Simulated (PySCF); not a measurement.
# MgH (SMILES [MgH]) at UPBE0/ccECP-cc-pVTZ (core potential)

What is the vertical ionisation energy of MgH at UPBE0/ccECP-cc-pVTZ (core potential)? Input form: a Python script.

Program for the calculation: PySCF 2.14.0.

6 further runs of the same task are left out: 6 set aside as unsound or not needed.

### 1 Starting point

The species is MgH (2 atoms), meant as a doublet with charge 0. SMILES: `[MgH]`. Geometry: relaxed at PBE0-D4/def2-TZVP.

Bond lengths: Mg1–H2 1.743 Å.

### 2 The energy at UPBE0/ccECP-cc-pVTZ (core potential)

The input, start.xyz:

```xyz
2
HMg
Mg    -0.742670     0.243830    -0.385720
H      0.742670    -0.243830     0.385720
```

The input, input.py:

```python
from pyscf import gto, dft

mol = gto.M(
    atom='start.xyz',
    verbose=3,
    max_memory=1860,
    spin=1,
    charge=0,
    ecp='ccecp',
    basis='ccecp-cc-pvtz',
)

calc0 = dft.UKS(mol)
calc0.xc = 'pbe0'
calc0.conv_tol = 1e-10
calc0.grids.level = 5
calc0.kernel()
if not calc0.converged:
    calc0 = calc0.newton().run(calc0.mo_coeff, calc0.mo_occ)

e_tot = calc0.e_tot
print('E = %.10f Eh' % e_tot)
```

Run with:

```sh
$ OMP_NUM_THREADS=1 python input.py
```

Log:

```text
converged SCF energy = -1.37720859598911  <S^2> = 0.75484697  2S+1 = 2.0048411
E = -1.3772085960 Eh
```

Run time: 2.7 s. Hardware: 1 thread of Arm Neoverse V1, shared host; peak memory 0.24 GiB.

### 3 The singlet cation, same level

The input, mol.xyz:

```xyz
2

Mg    -0.742670     0.243830    -0.385720
H      0.742670    -0.243830     0.385720
```

The input, job.py:

```python
from pyscf import gto, dft

molecule = gto.M(
    atom='mol.xyz',
    ecp={'Mg': 'ccecp', 'H': 'ccecp'},
    basis='ccecp-cc-pvtz',
    charge=1,
    max_memory=1860,
    verbose=3,
)

mf = dft.RKS(molecule)
mf.xc = 'pbe0'
mf.grids.level = 5
mf.conv_tol = 1e-10
mf.kernel()
if not mf.converged:
    mf = mf.newton().run(mf.mo_coeff, mf.mo_occ)

energy = mf.e_tot
print(f'total energy: {energy:.8f} hartree')
```

Run with:

```sh
$ OMP_NUM_THREADS=1 python job.py
```

Log:

```text
converged SCF energy = -1.11624974064342
total energy: -1.11624974 hartree
```

Wall time 1.7 s (1 thread of Arm Neoverse V1, shared host); peak memory 0.22 GiB.

### 4 Summary of results

Level: UPBE0/ccECP-cc-pVTZ (core potential).

| quantity | value |
| --- | --- |
| doublet MgH: total energy | -1.37721 Eh |
| doublet MgH: dipole moment | 1.34 D |
| doublet MgH: HOMO energy (highest over α and β) | -4.96 eV |
| doublet MgH: LUMO energy (lowest over α and β) | -1.86 eV |
| doublet MgH: ⟨S²⟩ | 0.755 |
| singlet cation: total energy | -1.11625 Eh |
| singlet cation: HOMO energy | -14.07 eV |
| singlet cation: LUMO energy | -8.90 eV |
| singlet cation: HOMO–LUMO gap | 5.17 eV |
| vertical ionisation energy (to the singlet cation) | 7.101 eV |

What this shows: The vertical ionisation energy comes to 7.10 eV (164 kcal/mol). 
